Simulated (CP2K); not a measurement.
# PM6 run of BNH3Cl (SMILES NBCl), part 2 of 2

CP2K 2026.2.

### Step 3. The doublet cation at the same level

Input file molecule.inp:

```
&FORCE_EVAL
   METHOD QS
   &DFT
      CHARGE 1
      MULTIPLICITY 2
      UNRESTRICTED_KOHN_SHAM T
      ! Quickstep
      &QS
         METHOD PM6
         EPS_DEFAULT 1.0E-10
         &SE
            &COULOMB
               CUTOFF [angstrom] 50
               RC_RANGE [angstrom] 0
            &END COULOMB
            &EXCHANGE
               CUTOFF [angstrom] 50
               RC_RANGE [angstrom] 0
            &END EXCHANGE
         &END SE
      &END QS
      ! cluster boundary conditions
      &POISSON
         PERIODIC NONE
         POISSON_SOLVER ANALYTIC
      &END POISSON
      ! SCF settings
      &SCF
         SCF_GUESS ATOMIC
         EPS_SCF 1.0E-06
         MAX_SCF 40
         &OT
            MINIMIZER DIIS
            PRECONDITIONER FULL_ALL
         &END OT
         &OUTER_SCF
            EPS_SCF 1.0E-06
            MAX_SCF 10
         &END OUTER_SCF
      &END SCF
      &PRINT
         &MOMENTS
            PERIODIC F
            REFERENCE COM
            MAX_MOMENT 1
         &END MOMENTS
         &MO_CUBES
            NLUMO 5
            NHOMO -1
            WRITE_CUBE F
         &END MO_CUBES
         &HIRSHFELD OFF
         &END HIRSHFELD
      &END PRINT
   &END DFT
   ! atoms, cell and kinds
   &SUBSYS
      &CELL
         ABC 17.8 18.4 18.9
         PERIODIC NONE
      &END CELL
      &COORD
         N     -0.395600    -0.007800    -0.658000
         B      0.369600    -0.158900     0.483700
         Cl     0.529900     1.189300     1.616000
         H     -0.511800    -0.749300    -1.326600
         H     -0.878600     0.844500    -0.888200
         H      0.928800    -1.181900     0.727100
      &END COORD
      &TOPOLOGY
         &CENTER_COORDINATES
         &END CENTER_COORDINATES
      &END TOPOLOGY
   &END SUBSYS
   &PRINT
      &FORCES ON
      &END FORCES
   &END PRINT
&END FORCE_EVAL

&GLOBAL
   PROJECT_NAME molecule
   RUN_TYPE ENERGY_FORCE
   PRINT_LEVEL MEDIUM
&END GLOBAL
```

On the command line:

```bash
$ OMP_NUM_THREADS=1 cp2k.psmp -i molecule.inp -o molecule.out
```

Log:

```text
CP2K| version string:                                       CP2K version 2026.2
 CP2K| Input file name                                              molecule.inp

 GLOBAL| Basis set file name                                           BASIS_SET
 GLOBAL| Potential file name                                           POTENTIAL
 GLOBAL| Coordinate file name                                      __STD_INPUT__
 GLOBAL| Method name                                                        CP2K
 GLOBAL| Project name                                                   molecule
 GLOBAL| Run type                                                   ENERGY_FORCE
 GLOBAL| FFT library                                                       FFTW3
 GLOBAL| Diagonalization library                                       ScaLAPACK
 GLOBAL| Global print level                                               MEDIUM
 GLOBAL| Total number of message passing processes                             1
 GLOBAL| Number of threads for this process                                    1
 GLOBAL| CPU model name                                 Intel(R) Xeon(R) 6975P-C

 CELL| Volume [angstrom^3]:                                          6190.128000
 CELL| Vector a [angstrom]:      17.800     0.000     0.000   |a| =    17.800000
 CELL| Vector b [angstrom]:       0.000    18.400     0.000   |b| =    18.400000
 CELL| Vector c [angstrom]:       0.000     0.000    18.900   |c| =    18.900000
 CELL| Angle (b,c), alpha [degree]:                                    90.000000
 CELL| Angle (a,c), beta  [degree]:                                    90.000000
 CELL| Angle (a,b), gamma [degree]:                                    90.000000
 CELL| Numerically orthorhombic:                                             YES
 CELL| Periodicity                                                          NONE

 GENERATE|  Preliminary Number of Bonds generated:                             0
 GENERATE|  Achieved consistency in connectivity generation.

                                   2008 - 2015

 SEMIEMPIRICAL|                             Coulomb Integral cutoff/taper values
 SEMIEMPIRICAL| Cutoff [a.u.]                                             94.486
 SEMIEMPIRICAL| Taper  [a.u.]                                             94.486
 SEMIEMPIRICAL| Range  [a.u.]                                              0.000

 SEMIEMPIRICAL|                            Exchange Integral cutoff/taper values
 SEMIEMPIRICAL| Cutoff [a.u.]                                             94.486
 SEMIEMPIRICAL| Taper  [a.u.]                                             94.486
 SEMIEMPIRICAL| Range  [a.u.]                                              0.000

 ATOMIC KIND INFORMATION

  1. Atomic kind: N                                     Number of atoms:       1

     Orbital Basis Set                                           Nitrogen_STO-6G

       Number of orbital shell sets:                                           2
       Number of orbital shells:                                               2
       Number of primitive Cartesian functions:                               12
       Number of Cartesian basis functions:                                    4
       Number of spherical basis functions:                                    4
       Norm type:                                                              2

     AE Potential information for                                       Nitrogen
       Gaussian exponent of the core charge distribution:               3.555556
       Electronic configuration (s p d ...):                       2   3   0   0

  2. Atomic kind: B                                     Number of atoms:       1

     Orbital Basis Set                                              Boron_STO-6G

       Number of orbital shell sets:                                           2
       Number of orbital shells:                                               2
       Number of primitive Cartesian functions:                               12
       Number of Cartesian basis functions:                                    4
       Number of spherical basis functions:                                    4
       Norm type:                                                              2

     AE Potential information for                                          Boron
       Gaussian exponent of the core charge distribution:               2.974420
       Electronic configuration (s p d ...):                       2   1   0   0

  3. Atomic kind: Cl                                    Number of atoms:       1

     Orbital Basis Set                                           Chlorine_STO-6G

       Number of orbital shell sets:                                           3
       Number of orbital shells:                                               3
       Number of primitive Cartesian functions:                               18
       Number of Cartesian basis functions:                                   10
       Number of spherical basis functions:                                    9
       Norm type:                                                              2

     AE Potential information for                                       Chlorine
       Gaussian exponent of the core charge distribution:               2.040608
       Electronic configuration (s p d ...):                       2   5   0   0

  4. Atomic kind: H                                     Number of atoms:       3

     Orbital Basis Set                                           Hydrogen_STO-6G

[... 99 lines left out ...]
  Step     Update method      Time    Convergence         Total energy    Change
[... 14 lines left out ...]
  Total energy [eV]:                                         -521.85258303336866
[... 2 lines left out ...]
  Heat of formation [kcal/mol]:                               186.92055430176393
[... 1 line left out ...]
  outer SCF iter =    1 RMS gradient =   0.54E-03 energy =        -19.1777303861
[... 12 lines left out ...]
  Step     Update method      Time    Convergence         Total energy    Change
[... 14 lines left out ...]
  Total energy [eV]:                                         -521.88521429041123
[... 2 lines left out ...]
  Heat of formation [kcal/mol]:                               186.16805957829860
[... 1 line left out ...]
  outer SCF iter =    2 RMS gradient =   0.91E-03 energy =        -19.1789295628
[... 12 lines left out ...]
  Step     Update method      Time    Convergence         Total energy    Change
  ------------------------------------------------------------------------------
     1 OT DIIS     0.15E+00    0.0     0.00091760       -19.1789722613 -4.27E-05
     2 OT SD       0.15E+00    0.0     0.00092599       -19.1790153995 -4.31E-05
     3 OT SD       0.15E+00    0.0     0.00093429       -19.1790593265 -4.39E-05
[... 36 lines of this table left out ...]
    40 OT SD       0.15E+00    0.0     0.00162600       -19.1810364813 -1.58E-04

  Leaving inner SCF loop after reaching    40 steps.

  Core-core repulsion energy [eV]:                            727.92251070692726
  Core Hamiltonian energy [eV]:                              -793.10997347138220
  Two-electron integral energy [eV]:                         -913.51016738770147
  Electronic energy [eV]:                                   -1249.86505716523288

  Total energy [eV]:                                         -521.94254645830563

  Atomic reference energy [eV]:                               529.95822479238711
  Heat of formation [kcal/mol]:                               184.84594827351421

  outer SCF iter =    3 RMS gradient =   0.16E-02 energy =        -19.1810364813

  ----------------------------------- OT ---------------------------------------
  Minimizer      : DIIS                : direct inversion
                                         in the iterative subspace
                                         using   7 DIIS vectors
                                         safer DIIS on
  Preconditioner : FULL_ALL            : diagonalization, state selective
  Precond_solver : DEFAULT
  stepsize       :    0.15000000                  energy_gap     :    0.08000000
  eps_taylor     :   0.10000E-15                  max_taylor     :             4
  ----------------------------------- OT ---------------------------------------

  Step     Update method      Time    Convergence         Total energy    Change
  ------------------------------------------------------------------------------
     1 OT DIIS     0.15E+00    0.0     0.00148195       -19.1811653519 -1.29E-04
     2 OT DIIS     0.15E+00    0.0     0.00137833       -19.1812732524 -1.08E-04
     3 OT DIIS     0.15E+00    0.0     0.00105552       -19.1817516036 -4.78E-04
[... 18 lines of this table left out ...]
    22 OT DIIS     0.15E+00    0.0     0.00000059       -19.1836560786  2.97E-10

  *** SCF run converged in    22 steps ***

  Core-core repulsion energy [eV]:                            727.92251070692726
  Core Hamiltonian energy [eV]:                              -793.14895913707073
  Two-electron integral energy [eV]:                         -913.57476179606067
  Electronic energy [eV]:                                   -1249.93634003510101

  Total energy [eV]:                                         -522.01382932817376

  Atomic reference energy [eV]:                               529.95822479238711
  Heat of formation [kcal/mol]:                               183.20212611308523

  outer SCF iter =    4 RMS gradient =   0.59E-06 energy =        -19.1836560786
  outer SCF loop converged in   4 iterations or  142 steps

 POPULATION ANALYSIS

 # Atom  Element  Kind  Atomic population (alpha,beta)   Net charge  Spin moment
      1     N        1           2.944953     2.065702    -0.010655     0.879251
      2     B        2           1.342012     1.551084     0.106904    -0.209072
      3     Cl       3           3.590776     3.181106     0.228118     0.409670
      4     H        4           0.337070     0.379173     0.283758    -0.042103
      5     H        4           0.346833     0.388402     0.264765    -0.041570
      6     H        4           0.438357     0.434533     0.127110     0.003824
 # Total charge and spin         9.000000     8.000000     1.000000

 SE_DIPOLE| Dipole type                                             non-periodic
 SE_DIPOLE| Moment [a.u.]           0.88809836       0.70386235       1.89406397
 SE_DIPOLE| Moment [Debye]          2.25732066       1.78903947       4.81422995
 SE_DIPOLE| Derivative [a.u.]       0.00000000       0.00000000       0.00000000

 *** WARNING in qs_scf_post_se.F:140 :: Printing of MO cube files not ***
 *** implemented for Semi-Empirical method.                           ***

 ENERGY| Total FORCE_EVAL ( QS ) energy [hartree]            -19.183656078462892

 FORCES| Atomic forces [hartree/bohr]
 FORCES|   Atom     x               y               z               |f|
 FORCES|      1 -3.85779457E-02  1.69806617E-02 -5.14963262E-02   6.65467683E-02
 FORCES|      2  4.78488024E-02  2.95604389E-03  7.94040408E-02   9.27536942E-02
 FORCES|      3 -4.24935660E-03 -1.55657869E-02 -1.69563731E-02   2.34066090E-02
 FORCES|      4 -1.90662911E-03 -5.80440772E-03 -6.85188029E-03   9.18012239E-03
 FORCES|      5 -5.38825006E-03  4.75473451E-03 -5.64197065E-03   9.13633251E-03
 FORCES|      6  2.27337911E-03 -3.32124546E-03  1.54250947E-03   4.31025051E-03
 FORCES| Sum    -3.88578059E-16  5.55111512E-17  1.94289029E-16
 FORCES| Total atomic force                                       4.37975596E-16

 MEMORY| Estimated peak process memory [MiB]                                 189

 -------------------------------------------------------------------------------
 ----                             MULTIGRID INFO                            ----
 -------------------------------------------------------------------------------
 total grid count     :          2352              cutoff [a.u.]            1.00

 -------------------------------------------------------------------------------
 -                                                                             -
 -                                T I M I N G                                  -
 -                                                                             -
 -------------------------------------------------------------------------------
 SUBROUTINE                       CALLS  ASD         SELF TIME        TOTAL TIME
                                MAXIMUM       AVERAGE  MAXIMUM  AVERAGE  MAXIMUM
 CP2K                                 1  1.0    0.003    0.003    1.908    1.908
 qs_forces                            1  2.0    0.000    0.000    1.900    1.900
 qs_energies                          1  3.0    0.000    0.000    1.898    1.898
 scf_env_do_scf                       1  4.0    0.000    0.000    1.895    1.895
 scf_env_do_scf_inner_loop          142  5.0    0.009    0.009    1.866    1.866
 qs_scf_new_mos                     142  6.0    0.001    0.001    1.719    1.719
 qs_scf_loop_do_ot                  142  7.0    0.001    0.001    1.718    1.718
 ot_scf_mini                        142  8.0    0.002    0.002    1.644    1.644
 dbcsr_multiply_generic            6556 11.3    0.090    0.090    1.514    1.514
 ot_mini                            142  9.0    0.001    0.001    1.185    1.185
 qs_ot_get_derivative               284 10.0    0.001    0.001    0.956    0.956
 make_m2s                         13112 12.3    0.053    0.053    0.773    0.773
 qs_ot_get_derivative_taylor        158 11.0    0.003    0.003    0.490    0.490
 make_images                      13112 13.3    0.105    0.105    0.475    0.475
 multiply_cannon                   6556 12.3    0.175    0.175    0.332    0.332
 -------------------------------------------------------------------------------

 -------------------------------------------------------------------------------
```

It took 2.8 s on 1 thread of Intel Xeon 6975P-C (Granite Rapids), shared host; peak memory 0.19 GiB.

### Step 4. Results

What follows sums up all 2 parts.

Level: PM6.

| quantity | value |
| --- | --- |
| singlet BNH3Cl: total energy | -19.56230 Eh |
| singlet BNH3Cl: dipole moment | 3.22 D |
| singlet BNH3Cl: HOMO energy | -10.59 eV |
| singlet BNH3Cl: LUMO energy | 0.76 eV |
| singlet BNH3Cl: HOMO–LUMO gap | 11.34 eV |
| singlet BNH3Cl: heat of formation at this unrelaxed shape | -54.4 kcal/mol |
| singlet BNH3Cl: largest force on an atom | 0.811 eV/Å |
| doublet cation: total energy | -19.18366 Eh |
| doublet cation: heat of formation at this unrelaxed shape | 183.2 kcal/mol |
| doublet cation: largest force on an atom | 4.770 eV/Å |
| vertical ionisation energy (to the doublet cation) | 10.304 eV |

**Reading.** Removing an electron at fixed nuclei costs 10.30 eV (994 kJ/mol). The largest force (singlet BNH3Cl) is 0.81 eV/Å: the shape isn't a stationary point for this species at this level.
